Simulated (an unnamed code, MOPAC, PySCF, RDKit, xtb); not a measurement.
Complex: CH2O (SMILES C=O) (first 4 atoms) with CH2O (SMILES C=O); geometry from B3LYP-D3(BJ)/def2-TZVP, rigid monomers moved along the line of their centres of mass till C1···O6 is 3.08 Å.
(charge 0, multiplicity 1):
```xyz
8

C      0.434    -0.154    -0.140
O     -0.145     0.898    -0.222
H     -0.100    -1.121    -0.140
H      1.536    -0.216    -0.081
C     -0.066     0.544     3.262
O      0.501    -0.462     2.927
H     -0.230     0.784     4.328
H     -0.444     1.268     2.518
```

| level | interaction energy (kJ/mol) | minus MP2/CBS(aug-cc-pVDZ, aug-cc-pVTZ) + ΔCCSD(T)/aug-cc-pVDZ |
|---|---|---|
| MMFF94 | -19.4 | -4.2 |
| UFF | -1.2 | 14.0 |
| AM1 | -4.7 | 10.5 |
| PM6 | -12.4 | 2.8 |
| GFN2-xTB | -11.8 | 3.4 |
| HF/aug-cc-pVTZ | -12.2 | 3.0 |
| PBE-D3(BJ)/def2-TZVPPD | -16.2 | -1.0 |
| PBE-D4/def2-TZVPPD | -16.2 | -1.0 |
| BP86/6-31G* (no counterpoise) | -12.1 | 3.1 |
| r2SCAN/def2-TZVPPD | -15.2 | 0.0 |
| B3LYP/6-31G* | -9.4 | 5.9 |
| B3LYP/6-31G* (no counterpoise) | -15.2 | 0.0 |
| PBE0/def2-TZVPPD | -12.7 | 2.5 |
| PBE0-D3(BJ)/def2-TZVPPD | -16.0 | -0.8 |
| PBE0-D4/def2-TZVPPD | -15.9 | -0.7 |
| wB97M-V/def2-TZVPPD | -15.6 | -0.4 |
| SCS-MP2/aug-cc-pVDZ | -12.3 | 2.9 |
| CCSD/aug-cc-pVDZ | -13.3 | 1.9 |
| CCSD(T)/aug-cc-pVDZ | -14.0 | 1.2 |
| MP2/CBS(aug-cc-pVDZ, aug-cc-pVTZ) + ΔCCSD(T)/aug-cc-pVDZ | -15.2 | 0.0 |

 The comparison column counts from a level with limits of its own.

The rows run from -19.4 (MMFF94) to -1.2 kJ/mol (UFF). The dispersion term adds -3.3 in PBE0-D3(BJ), -3.2 in PBE0-D4. The 3 functionals in def2-TZVPPD without D3 or D4 span 2.9, from wB97M-V to PBE0.

Interaction energies are E(AB) − E(A) − E(B) at the monomers' geometry in the complex; basis-set methods are counterpoise corrected. Rows marked so take none. RDKit's UFF carries no charges.

Frozen-core correlation. CBS(a, b) extrapolates the correlation energy as X⁻³ and adds the Hartree–Fock energy of set b. Rows in 6-31G* carry no dispersion term and start afresh at each structure (6-31G* with six Cartesian d functions). The state reached by AM1, PM6 isn't checked.

Codes used: unnamed code; MOPAC for AM1, PM6 (differences of heats of formation); PySCF for 6-31G* rows, the dispersion terms; RDKit for the force fields; xtb for the GFN methods.
